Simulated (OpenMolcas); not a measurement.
**HS− (hydrosulfide), step by step**

Wanted: a series of 9 runs (HF/pcseg-0, CASSCF(8,5)/pcseg-0, CASPT2(8,5)/pcseg-0, CASPT2[IPEA 0](8,5)/pcseg-0, SC-NEVPT2(8,5)/pcseg-0, PC-NEVPT2(8,5)/pcseg-0, MC-PDFT[tPBE](8,5)/pcseg-0, MRCI(8,5)/pcseg-0, and more) of HS− (hydrosulfide). 

The calculation is run with OpenMolcas 26.06.

2 further runs of the same task are left out: 2 set aside as unsound or not needed.

## (1) The molecule

HS−: 2 atoms, total charge -1, spin state singlet. SMILES: `[SH-]`. The S1–H2 distance was set to 2.019 Å, away from the relaxed value.

Bond lengths: S1–H2 2.019 Å.

## (2) A single-point energy at HF/pcseg-0 (run 1)

Input file step1.inp:

```
&GATEWAY
BasLib=$CurrDir
Coord
2
angstrom
S        1.149442      -0.375814       0.591022
H       -0.574700       0.187900      -0.295500
Basis=pcseg-0
Group=NoSym
&SEWARD
&SCF
Charge=-1
PrOrbitals=1 1
```

The basis set pcseg-0 is read from a file made from the Basis Set Exchange's data (not shown).

Launch:

```bash
export MOLCAS_MEM=1860
pymolcas step1.inp > step1.log
```

Standard output:

```text
--- Start Module: gateway ---
[...]
--- Stop Module: gateway /rc=_RC_ALL_IS_WELL_ ---
--- Start Module: seward ---
[...]
      Basis functions           15
--- Stop Module: seward /rc=_RC_ALL_IS_WELL_ ---
--- Start Module: scf ---
[...]
       Convergence after  12 Iterations
[...]
::    Total SCF energy                               -397.5321699830
[...]
      Total spin, S                                     0.0000000000
[...]
      Total electronic charge=   18.000000
      Total            charge=   -1.000000
[...]
      Dipole Moment (debye):
      Origin of the operator (angstrom)=    1.0968   -0.3586    0.5639
                   X=  1.8209E+00               Y= -5.9536E-01               Z=  9.3629E-01           Total=  2.1323E+00
      Center of Charge (angstrom)
[...]
--- Stop Module: scf /rc=_RC_ALL_IS_WELL_ ---
[...]
```

Run time: 1.4 s. Hardware: 1 thread of Arm Neoverse V2, shared host; peak memory 0.37 GiB.

## (3) A single-point energy at CASSCF(8,5)/pcseg-0 (run 2)

Input file step2.inp:

```
&GATEWAY
BasLib
$CurrDir
Coord
2
angstrom
S        1.149442      -0.375814       0.591022
H       -0.574700       0.187900      -0.295500
Basis
pcseg-0
Group
NoSym
&SEWARD
&RASSCF
FileOrb
$CurrDir/step1.ScfOrb
Spin
1
Nactel
8 0 0
Inactive
5
Ras2
5
OrbListing
Nothing
OrbAppear
Compact
```

The basis set pcseg-0 is read from a file made from the Basis Set Exchange's data (not shown).

Launch:

```bash
export MOLCAS_MEM=1860
pymolcas step2.inp > step2.log
```

Standard output:

```text
--- Start Module: gateway ---
[...]
--- Stop Module: gateway /rc=_RC_ALL_IS_WELL_ ---
--- Start Module: seward ---
[...]
      Basis functions           15
--- Stop Module: seward /rc=_RC_ALL_IS_WELL_ ---
--- Start Module: rasscf ---
[...]
      Number of active orbitals                  5
[...]
      Spin quantum number                      0.0
[...]
      Active orbitals                            5
[...]
      Number of CSFs                            15
[...]
      Number of root(s) required                 1
[...]
      Convergence after  9 iterations
[...]
      printout of CI-coefficients larger than  0.05 for root  1
      energy=    -397.570991
      conf/sym  11111     Coeff  Weight
             1  22220  -0.96516 0.93153
            13  20222   0.25830 0.06672
      Natural orbitals and occupation numbers for root  1
      sym 1:   1.998398   1.866559   1.999050   1.999050   0.136942
      ************************************************************************************************************************
      *                                                    Final results                                                     *
[...]
::    RASSCF root number  1 Total energy:   -397.57099136
[...]
      Total electronic charge=   18.000000
      Total            charge=   -1.000000
[...]
      Dipole Moment (debye):
      Origin of the operator (angstrom)=    1.0968   -0.3586    0.5639
                   X=  1.0795E+00               Y= -3.5295E-01               Z=  5.5506E-01           Total=  1.2641E+00
      Center of Charge (angstrom)
[...]
--- Stop Module: rasscf /rc=_RC_ALL_IS_WELL_ ---
[...]
```

Run time: 1.5 s. Hardware: 1 thread of Arm Neoverse V2, shared host; peak memory 0.37 GiB.

Runs 3 to 4 aren't shown in full; the table further down has their settings and results.

## (4) The energy at SC-NEVPT2(8,5)/pcseg-0 (run 5)

Input file step5.inp:

```
* HS NEVPT2
&GATEWAY
BASLIB
$CurrDir
COORD
2
angstrom
S        1.149442      -0.375814       0.591022
H       -0.574700       0.187900      -0.295500
BASIS
pcseg-0
GROUP
NoSym
&SEWARD
&RASSCF
FILEORB
$CurrDir/step2.RasOrb
SPIN
1
NACTEL
8 0 0
INACTIVE
5
RAS2
5
ORBLISTING
Nothing
ORBAPPEAR
Compact
&CASPT2
SC-NEVPT2
FROZEN
5
```

The basis set pcseg-0 is read from a file made from the Basis Set Exchange's data (not shown).

Launch:

```bash
export MOLCAS_MEM=1860
pymolcas step5.inp > step5.log
```

Standard output:

```text
--- Start Module: gateway ---
[...]
--- Stop Module: gateway /rc=_RC_ALL_IS_WELL_ ---
[...]
      Basis functions           15
[...]
--- Start Module: rasscf ---
[...]
      Number of active orbitals                  5
[...]
      Spin quantum number                      0.0
[...]
      Active orbitals                            5
[...]
      Number of CSFs                            15
[...]
      Number of root(s) required                 1
[...]
      Convergence after  4 iterations
[...]
      printout of CI-coefficients larger than  0.05 for root  1
      energy=    -397.570991
      conf/sym  11111     Coeff  Weight
             1  22220  -0.96516 0.93153
            13  20222   0.25830 0.06672
      Natural orbitals and occupation numbers for root  1
      sym 1:   1.998398   1.866559   1.999050   1.999050   0.136942
      ************************************************************************************************************************
      *                                                    Final results                                                     *
[...]
::    RASSCF root number  1 Total energy:   -397.57099136
[...]
      Total electronic charge=   18.000000
      Total            charge=   -1.000000
[...]
      Dipole Moment (debye):
      Origin of the operator (angstrom)=    1.0968   -0.3586    0.5639
                   X=  1.0795E+00               Y= -3.5295E-01               Z=  5.5506E-01           Total=  1.2641E+00
      Center of Charge (angstrom)
[...]
--- Stop Module: rasscf /rc=_RC_ALL_IS_WELL_ ---
--- Start Module: caspt2 ---
[...]
 ###    WARNING: User changed nr of frozen orbitals.                         ###
 ###############################################################################
[...]
      E2 (Variational):          -0.0288972715
[...]
      E2 (Variational):          -0.0287027992
      Total energy:            -397.5996941559
[...]
      Reference weight:           0.99039
[...]
::    SC-NEVPT2 Root  1     Total energy:   -397.59969416
[...]
--- Stop Module: caspt2 /rc=_RC_ALL_IS_WELL_ ---
[...]
```

Run time: 1.6 s. Hardware: 1 thread of Arm Neoverse V2, shared host; peak memory 0.37 GiB.

Runs 6 to 8 aren't shown in full; the table further down has their settings and results.

## (5) A single-point energy at MRACPF(8,5)/pcseg-0 (run 9)

Input file step9.input:

```
* HS MR-ACPF
&gateway
baslib = $CurrDir
coord
2
angstrom
S        1.149442      -0.375814       0.591022
H       -0.574700       0.187900      -0.295500
basis = pcseg-0
group = NoSym
&seward
&rasscf
fileorb = $CurrDir/step2.RasOrb
spin = 1
nactel = 8 0 0
inactive = 5
ras2 = 5
orblisting = Nothing
orbappear = Compact
&motra
lumorb
frozen = 5
&guga
electrons = 8
spin = 1
inactive = 0
active = 5
ciall = 1
&mrci
acpf
```

The basis set pcseg-0 is read from a file made from the Basis Set Exchange's data (not shown).

Launch:

```bash
export MOLCAS_MEM=1860
pymolcas step9.input > step9.log
```

Standard output:

```text
--- Start Module: gateway ---
[...]
--- Stop Module: gateway /rc=_RC_ALL_IS_WELL_ ---
[...]
      Basis functions           15
[...]
      Number of active orbitals                  5
[...]
      Spin quantum number                      0.0
[...]
      Active orbitals                            5
[...]
      Number of CSFs                            15
[...]
      Number of root(s) required                 1
[...]
      Convergence after  4 iterations
[...]
      printout of CI-coefficients larger than  0.05 for root  1
      energy=    -397.570991
      conf/sym  11111     Coeff  Weight
             1  22220  -0.96516 0.93153
            13  20222   0.25830 0.06672
      Natural orbitals and occupation numbers for root  1
      sym 1:   1.998398   1.866559   1.999050   1.999050   0.136942
      ************************************************************************************************************************
      *                                                    Final results                                                     *
[...]
::    RASSCF root number  1 Total energy:   -397.57099136
[...]
      Dipole Moment (debye):
      Origin of the operator (angstrom)=    1.0968   -0.3586    0.5639
                   X=  1.0795E+00               Y= -3.5295E-01               Z=  5.5506E-01           Total=  1.2641E+00
      Center of Charge (angstrom)
[...]
      *** WARNING: Default frozen orbitals is overwritten by user input.
      *** Default values:   5
[...]
--- Start Module: guga ---
[...]
--- Stop Module: guga /rc=_RC_ALL_IS_WELL_ ---
--- Start Module: mrci ---
[...]
       USE THE DEFAULT ACPF G-VALUE GFAC=  0.25000000000000000
[...]
    MR ACPF CALCULATION.
[...]
            REFERENCE CI ENERGY:  -397.57099136
[...]
        ACPF CORRELATION ENERGY:    -0.03851233
                    ACPF ENERGY:  -397.60950369
[...]
      Total electronic charge=   18.000000
      Total            charge=   -1.000000
[...]
  ACPF State   1     Total energy:   -397.60950369
[...]
--- Stop Module: mrci /rc=_RC_ALL_IS_WELL_ ---
[...]
```

It took 1.6 s on 1 thread of Arm Neoverse V2, shared host; peak memory 0.37 GiB.

## (6) All runs side by side

| run | level | active rule | inactive | energy (Eh) | wall time |
| --- | --- | --- | --- | --- | --- |
| 1 | HF/pcseg-0 | – | – | -397.532170 | 1.4 s |
| 2 | CASSCF(8,5)/pcseg-0 | full valence | 5 | -397.570991 | 1.5 s |
| 3 | CASPT2(8,5)/pcseg-0 | full valence | 5 | -397.603416 | 1.5 s |
| 4 | CASPT2[IPEA 0](8,5)/pcseg-0 | full valence | 5 | -397.603804 | 1.5 s |
| 5 | SC-NEVPT2(8,5)/pcseg-0 | full valence | 5 | -397.599694 | 1.6 s |
| 6 | PC-NEVPT2(8,5)/pcseg-0 | full valence | 5 | -397.599889 | 1.5 s |
| 7 | MC-PDFT[tPBE](8,5)/pcseg-0 | full valence | 5 | -398.082231 | 1.7 s |
| 8 | MRCI(8,5)/pcseg-0 | full valence | 5 | -397.609012 | 1.6 s |
| 9 | MRACPF(8,5)/pcseg-0 | full valence | 5 | -397.609504 | 1.6 s |

## (7) Summary of results

```
                                quantity          value
run 9, MRACPF(8,5)/pcseg-0: total energy  -397.60950 Eh
```

**Reading.** Below the HF energy at the same shape and in the same basis (pcseg-0): CASSCF(8,5) -38.8 mEh; CASPT2(8,5) -71.2 mEh; CASPT2[IPEA 0](8,5) -71.6 mEh; SC-NEVPT2(8,5) -67.5 mEh; PC-NEVPT2(8,5) -67.7 mEh; MRCI(8,5) -76.8 mEh. Active-space methods hold only the correlation inside their space unless a perturbation or CI step follows. All runs together took 14 s, the longest 1.7 s.
